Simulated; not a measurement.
PBE against PBE0 for SiCl4. Each level is taken at its own relaxed geometries (where no basis is named, def2-TZVP; DFT functionals carry a dispersion term only where D3 is named).

The structure compared is the lowest at PBE0 among those that both levels reach and that pass the checks made (modes over 15 cm⁻¹, clear bonding, no singlet with degenerate open orbitals and, where defined, T1 under 0.022 for singlets or 0.03 for open shells and <S²> within 0.1 of the pure value). Its geometry at PBE0:

```xyz
5

Cl    -1.2121    -1.1832    -1.1049
Si    -0.0001     0.0001     0.0000
Cl    -0.7621     1.8723     0.0665
Cl     0.1349    -0.7399     1.8772
Cl     1.8393     0.0507    -0.8389
```
Charge 0, spin multiplicity 1.

| quantity | PBE | r2SCAN | B3LYP (VWN5) | PBE0 | PBE − PBE0 |
|---|---|---|---|---|---|
| mean Cl–Si bond of the singlet (Å) | 2.039 | 2.025 | 2.036 | 2.022 | +0.017 |
| highest mode of the singlet (cm⁻¹) | 596 | 615 | 601 | 622 | -26 |
| harmonic zero-point energy of the singlet (kcal/mol) | 4.42 | 4.58 | 4.49 | 4.61 | -0.19 |

Singlets are unrestricted at PBE, r2SCAN, B3LYP (VWN5), PBE0. Only some starts were tried; other isomers or loose complexes may lie lower. Multiplicity 3 is left out (borderline bonding at PBE). Multiplicity 5 is left out (unconverged or unlike at the two levels, or too high above the lowest end found). Modes are matched by rank, not by symmetry. 

PBE0 is itself an approximate functional, so these are differences between two approximations. Differences are taken before rounding.
Bonds are judged by distance (1.2 times the sum of covalent radii, 1.32 for bridging hydrogen, 1.5 where pieces are held stiffly; atoms across a flat four-ring of two O, N, S or halogen bridges, and doubly bridged s-block atoms, are not joined).
